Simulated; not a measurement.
The C1–O2 bond of CH4O (SMILES CO) is stretched (multiplicity 1, the rest rigid).
Geometry at rest (charge 0, multiplicity 1):
```xyz
6

C     -0.6298     0.1547     0.1504
O      0.6788    -0.2477    -0.2292
H     -0.7986     0.0500     1.2280
H     -1.3246    -0.5022    -0.3709
H     -0.8462     1.1881    -0.1429
H      1.3172     0.3169     0.2173
```

Frozen-core correlation.

Programs: an electronic-structure code (Gaussian orbitals). Values without a source in brackets are computed.

Energies above the point at 1.421 Å (the B3LYP-D3(BJ) bond length), FIC-MRCISD+Q on CASSCF(4,3)/cc-pVTZ (kcal/mol): 10.53 at 1.279 Å; 6.45 at 1.563 Å; 101.76 at 4.546 Å.

**Question.** Take the last value as the depth D of a Morse curve D(1 − e^(−a(R − R₀)))², fit a and R₀ to the two near points, and test it at 1.918 and 2.486 Å.

**Answer.** 
With D = 101.8, both near points (counted from the curve's value at 1.421 Å) are met by a = 2.01 Å⁻¹ and R₀ = 1.418 Å, so k = 2Da² = 819 kcal/(mol Å²). The curve then gives 40.8 and 79.3 kcal/mol; the level itself gives 43.2 and 86.3, so Morse is off by -2.3 and -7.0.

Doubts at one or more of the structures used: active orbitals that take no part (FIC-MRCISD+Q on CASSCF(4,3)/cc-pVTZ).

The program is a quantum-chemistry and plane-wave code.
